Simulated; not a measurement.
## Ga–C–NH, doublet in cc-pVDZ: errors against UCCSDT(Q)

Geometry: a PBE0/def2-TZVP stationary point for this spin, not checked as a minimum.

```csv
atom,x (Å),y (Å),z (Å)
Ga,0.0000,-0.1320,2.3198
C,0.0000,-0.0955,0.2547
N,0.0000,-0.2622,-0.9409
H,0.0000,0.4897,-1.6336
```

Basis cc-pVDZ. Only valence electrons are correlated (noble-gas cores and the filled d shells of p-block atoms frozen), which leaves 13 electrons in 44 orbitals. Prefix R: restricted or restricted open-shell reference; prefix U: unrestricted. No spin–orbit coupling is included, and no scalar relativity.

Full CI isn't at hand for all of this; UCCSDT(Q) serves as the reference, and is uncertain by about the last step of the cluster series.

```
UHF ⟨S²⟩                          : 0.773
T1 diagnostic (RCCSD)             : 0.0254
largest doubles amplitude (RCCSD) : 0.091
T1 diagnostic (UCCSD)             : 0.0293
```

Question: From what is known of these methods and the diagnostics, rank them by the size of their error in total energy against UCCSDT(Q) in cc-pVDZ, smallest first (an estimate: the text doesn't fix the numbers).
A. UCCSD
B. UMP2
C. UHF
D. UCCSDT
E. UCCSD(T)

Answer: D (0.87 kcal/mol), E (1.53 kcal/mol), A (10.57 kcal/mol), B (27.61 kcal/mol), C (226.12 kcal/mol).

All errors are against UCCSDT(Q) in cc-pVDZ. Within each family the higher level lies nearer, as is usual though not guaranteed.

Atomization energy (electronic, same basis, no zero-point term; atoms at the same level, unrestricted beside the R rows where the molecule is a closed shell, but restricted open-shell past Ca, as are all atoms' steps beyond CCSDT(Q)) at UCCSDT(Q): 1158.0 kJ/mol. Errors of other levels:

```json
{"level": "UHF", "error (kJ/mol)": "-398.0"}
{"level": "UMP2", "error (kJ/mol)": "27.8"}
{"level": "UCCSD", "error (kJ/mol)": "-36.7"}
{"level": "UCCSD(T)", "error (kJ/mol)": "-4.4"}
{"level": "UCCSDT", "error (kJ/mol)": "-3.5"}
```

This basis is far from its limit, so the value isn't to be set against a measured one.

Cost: 128 timed runs behind this needed 0.06 s to 6.7 min of wall time each (median 12 s), on one thread of various AMD EPYC, Arm Neoverse and Intel Xeon processors. Of these: CCSDT/cc-pVDZ (2 runs), 0.54 to 0.6 s each; PBE/cc-pVDZ (10 runs), 0.09 to 7 s each; CCSDTQ/cc-pVDZ (2 runs), 4.8 to 6 s each; PBE0/cc-pVDZ (10 runs), 0.06 to 9 s each; CCSD(T)/cc-pVDZ (17 runs), 0.18 to 82 s each; CCSDT(Q)/cc-pVDZ (15 runs), 0.84 s to 6.7 min each. This isn't a like-for-like benchmark. The hosts were shared, so the times are rough. The program was a development build.
